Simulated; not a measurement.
## Tetradymite Bi2Te3: interlayer binding energy by level of theory

No measured value is used here.

```json
[
 {"level (code)": "LDA", "value (meV/Å²)": "19.1", "cell (Å³/atom)": "32.69"},
 {"level (code)": "PBE", "value (meV/Å²)": "2.3", "cell (Å³/atom)": "36.66"},
 {"level (code)": "PBEsol", "value (meV/Å²)": "10.7", "cell (Å³/atom)": "33.59"},
 {"level (code)": "PBE-D3(BJ)", "value (meV/Å²)": "27.8", "cell (Å³/atom)": "33.67"},
 {"level (code)": "PBE-D4", "value (meV/Å²)": "27.1", "cell (Å³/atom)": "33.64"},
 {"level (code)": "rVV10", "value (meV/Å²)": "26.5", "cell (Å³/atom)": "36.17"},
 {"level (code)": "r²SCAN", "value (meV/Å²)": "5.3", "cell (Å³/atom)": "36.45"},
 {"level (code)": "r²SCAN-D4", "value (meV/Å²)": "15.4", "cell (Å³/atom)": "35.37"},
 {"level (code)": "r²SCAN+rVV10", "value (meV/Å²)": "18.9", "cell (Å³/atom)": "35.00"},
 {"level (code)": "PBE0-D4", "value (meV/Å²)": "26.4", "cell (Å³/atom)": "33.22"}
]
```

Density-functional levels without +SOC have no spin–orbit coupling. LDA: LDA has no dispersion term either, though it tends to give short spacings of layers, chains or molecules. PBE, PBEsol, r²SCAN: the cell comes from a level without a dispersion term, which matters for the spacing of layers, chains or molecules. Each level is taken at its own relaxed cell. The program's density-functional and Hartree–Fock values are scalar-relativistic unless marked +SOC, with PAW data made under PBE.

The program is a code for electronic structure.
